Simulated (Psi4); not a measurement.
# UHF/CBS (density fitting, extrapolation scf/aug-cc-pv[dt]z) run of AlNH2Cl (SMILES [NH2][Al][Cl])

What is the vertical electron affinity of AlNH2Cl at UHF/CBS (density fitting, extrapolation scf/aug-cc-pv[dt]z)? 

The results are computed with Psi4 1.11.

3 further runs of the same task are left out: 3 set aside as unsound or not needed.

## (1) Starting point

AlNH2Cl has 5 atoms, charge 0, and is taken as a doublet. As SMILES, `[NH2][Al][Cl]`. The coordinates come from a PBE0-D4/def2-TZVP relaxation. This is one conformer, not always the lowest.

Bond lengths: N1–Al2 1.765 Å, Al2–Cl3 2.116 Å, N1–H4 1.007 Å, N1–H5 1.009 Å. Angles: N1–Al2–Cl3 116.7°, Al2–N1–H4 124.9°, Al2–N1–H5 124.1°, H4–N1–H5 111.0°.

## (2) The energy at UHF/CBS (density fitting, extrapolation scf/aug-cc-pv[dt]z)

The input, calc.in:

```
memory 1600 mb

molecule {
  0 2
  N
  Al 1 r2
  Cl 2 r3 1 a3
  H 1 r4 2 a4 3 d4
  H 1 r5 4 a5 2 d5

  r2 = 1.764931
  r3 = 2.116054
  a3 = 116.66369
  r4 = 1.006777
  a4 = 124.89908
  d4 = 179.97292
  r5 = 1.008829
  a5 = 110.96273
  d5 = 179.98219
  no_reorient
  no_com
}

set globals {
  reference uhf
  scf_type df
  freeze_core true
}

energy('scf/aug-cc-pv[dt]z')
```

Launch:

```console
$ psi4 -i calc.in -o calc.out -n 1
```

calc.out:

```text
[...]
  Running in c1 symmetry.
[...]
  Nuclear repulsion =  119.524170795089432
[...]
  Multiplicity = 2
[...]
  Nalpha       = 20
  Nbeta        = 19
[...]
    Number of basis functions: 192
[...]
   @DF-UHF iter   1:  -757.01451890847773   -7.05065e-01   3.05639e-03 DIIS/ADIIS
[...]
   @DF-UHF iter   9:  -757.13088602804783   -4.30930e-08   5.80464e-07 DIIS
[...]
   @S^2 Observed:                7.528225803E-01
[...]
    Orbital Energies [Eh]
    ---------------------
    Alpha Occupied:
       1A   -104.809777     2A    -58.524823     3A    -15.548691
       4A    -10.538220     5A     -8.006295     6A     -8.002875
       7A     -8.002725     8A     -4.937234     9A     -3.251796
      10A     -3.248251    11A     -3.247706    12A     -1.126557
      13A     -1.072393    14A     -0.655275    15A     -0.618304
      16A     -0.527193    17A     -0.463473    18A     -0.462108
      19A     -0.409318    20A     -0.326857
    Alpha Virtual:
      21A      0.028240    22A      0.031118    23A      0.035423
      24A      0.046282    25A      0.072331    26A      0.072561
[...]
  @DF-UHF Final Energy:  -757.13088602804783
   => Energetics <=
    Nuclear Repulsion Energy =            119.5241707950894323
    One-Electron Energy =               -1286.1875977139930001
    Two-Electron Energy =                 409.5325408908556710
    Total Energy =                       -757.1308860280478257
  UHF NO Occupations:
  HONO-2 :   18  A 1.9994320
  HONO-1 :   19  A 1.9993537
[...]
 Multipole Moments:
 ------------------------------------------------------------------------------------
     Multipole            Electronic (a.u.)      Nuclear  (a.u.)        Total (a.u.)
 ------------------------------------------------------------------------------------
 L = 1.  Multiply by 2.5417464519 to convert [e a0] to [Debye]
 Dipole X            :          0.0001476           -0.0002703           -0.0001227
 Dipole Y            :         -1.0365955            1.7471644            0.7105689
 Dipole Z            :          4.6216586           -5.2454450           -0.6237865
 Magnitude           :                                                    0.9455251
[...]
```

Wall time 6 s (1 thread of Intel Xeon 6975P-C (Granite Rapids), shared host); peak memory 0.43 GiB.

## (3) The singlet anion

The input, calc.inp:

```
memory 1600 MB

molecule mol {
  -1 1
  N     -0.549400     0.461700    -0.232000
  Al     0.402600    -0.291600     1.049100
  Cl     1.907000    -1.649700     0.440800
  H     -1.293600     1.123300    -0.083500
  H     -0.416600     0.282700    -1.215900
  no_reorient
  no_com
}

set globals {
  reference uhf
  scf_type df
  freeze_core true
}

energy_value, wavefunction = energy("scf/aug-cc-pv[dt]z", return_wfn=True)
```

Launch:

```console
$ psi4 -n 1 calc.inp calc.out
```

calc.out:

```text
[...]
  Running in c1 symmetry.
[...]
  Nuclear repulsion =  119.524169334353630
[...]
  Multiplicity = 1
[...]
  Nalpha       = 20
  Nbeta        = 20
[...]
    Number of basis functions: 192
[...]
   @DF-UHF iter   1:  -756.97390079194770   -6.64447e-01   3.35892e-03 DIIS/ADIIS
[...]
   @DF-UHF iter   8:  -757.13662076553157   -2.73526e-07   6.05150e-07 DIIS
[...]
   @S^2 Observed:                4.973799150E-14
[...]
    Orbital Energies [Eh]
    ---------------------
    Alpha Occupied:
       1A   -104.629940     2A    -58.289074     3A    -15.367057
       4A    -10.359834     5A     -7.826486     6A     -7.824721
       7A     -7.824566     8A     -4.700890     9A     -3.014332
      10A     -3.012627    11A     -3.012255    12A     -0.949051
      13A     -0.894789    14A     -0.479893    15A     -0.424021
      16A     -0.342935    17A     -0.290737    18A     -0.287449
      19A     -0.232907    20A     -0.042239
    Alpha Virtual:
      21A      0.130150    22A      0.138766    23A      0.140638
      24A      0.161574    25A      0.172557    26A      0.194213
[...]
  @DF-UHF Final Energy:  -757.13662076553157
   => Energetics <=
    Nuclear Repulsion Energy =            119.5241693343536298
    One-Electron Energy =               -1293.7104217669602804
    Two-Electron Energy =                 417.0496316670750616
    Total Energy =                       -757.1366207655314611
  UHF NO Occupations:
  HONO-2 :   18  A 2.0000000
  HONO-1 :   19  A 2.0000000
[...]
 Multipole Moments:
 ------------------------------------------------------------------------------------
     Multipole            Electronic (a.u.)      Nuclear  (a.u.)        Total (a.u.)
 ------------------------------------------------------------------------------------
 L = 1.  Multiply by 2.5417464519 to convert [e a0] to [Debye]
 Dipole X            :        -61.9387351           60.6541615           -1.2845736
 Dipole Y            :         52.3441936          -51.3963932            0.9478004
 Dipole Z            :        -37.3734732           34.4090782           -2.9643951
 Magnitude           :                                                    3.3669115
[...]
```

Run time: 6.3 s. Hardware: 1 thread of Intel Xeon 6975P-C (Granite Rapids), shared host; peak memory 0.43 GiB.

## (4) What came out

Level: UHF/CBS (density fitting, extrapolation scf/aug-cc-pv[dt]z).

```
                                          quantity          value
                     doublet AlNH2Cl: total energy  -757.18571 Eh
doublet AlNH2Cl: ⟨S²⟩ of the reference determinant          0.753
                       singlet anion: total energy  -757.19061 Eh
 vertical electron affinity (to the singlet anion)       0.133 eV
```

**Reading.** At fixed nuclei the extra electron is bound by 0.13 eV (12.9 kJ/mol).
